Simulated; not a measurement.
`CC(C)(F)C=S` + H₂ → `CC(C)F` + `C=S`  (hydrogenolysis of a C–C bond)

Program: an electronic-structure code. Geometries: PBE0-D4/def2-TZVP. ΔE: electronic, gas phase. CCSD(T)/CBS adds triple-zeta CCSD(T) − MP2 to the extrapolated MP2 energy (def2 sets, frozen cores). This one scheme is used for every species. Functionals use def2-TZVPP. B3LYP here is the variant with VWN-RPA as its local correlation; programs differ in this. Each species was taken in one conformer, which may not be the lowest.

(1) Is it downhill or uphill in electronic energy at CCSD(T)/CBS, and by how much? (Estimate.)

(2) What do these levels give: PBE-D4, r2SCAN-D4, PBE0-D4, B3LYP-D4, ωB97X-V, ωB97M-V, B2PLYP, PBE0, HF/def2-TZVPP, CCSD/def2-TZVPP, SCS-MP2/def2-QZVPP, CCSD/CBS(def2)? (An estimate is asked.)

Largest T1 diagnostic among the species: 0.016.

Results:

(1) Computed: Downhill: ΔE = -34.4 kJ/mol.

(2) The calculation gave: PBE-D4 -29.0, r2SCAN-D4 -27.8, PBE0-D4 -33.6, B3LYP-D4 -36.4, ωB97X-V -35.6, ωB97M-V -34.6, B2PLYP -42.6, PBE0 -42.3, HF/def2-TZVPP -66.8, CCSD/def2-TZVPP -42.8, SCS-MP2/def2-QZVPP -34.6, CCSD/CBS(def2) -41.7 kJ/mol.

The D4 term adds +15.5 kJ/mol with B3LYP and +8.7 kJ/mol with PBE0; it sums over pairs of atoms, weighted by their polarisabilities, and B3LYP, whose exchange is more repulsive, gets the larger term. From PBE to PBE0 (25 % exact exchange), in def2-TZVPP and without D4, ΔE moves by −3.5 kJ/mol. In def2-TZVPP, CCSD(T) changes the Hartree–Fock value by +31.2 kJ/mol (the triples alone add +7.2 kJ/mol) and MP2 changes it by +41.7 kJ/mol.

Wall-clock times of runs on species here (2 to 13 atoms): PBE0-D4/def2-TZVPP single point (4 runs), 0.05 to 2.5 s each on 2 threads, plus one NVIDIA H100 GPU for one of the runs; MP2/def2-QZVPP single point (2 runs), 3.4 to 21 s each on 2 threads, plus one NVIDIA H100 GPU for one of the runs. They ran on AMD EPYC 7R13 or Arm Neoverse V1 (where recorded). Some hosts and some GPUs were shared with other jobs. The program was a development build.
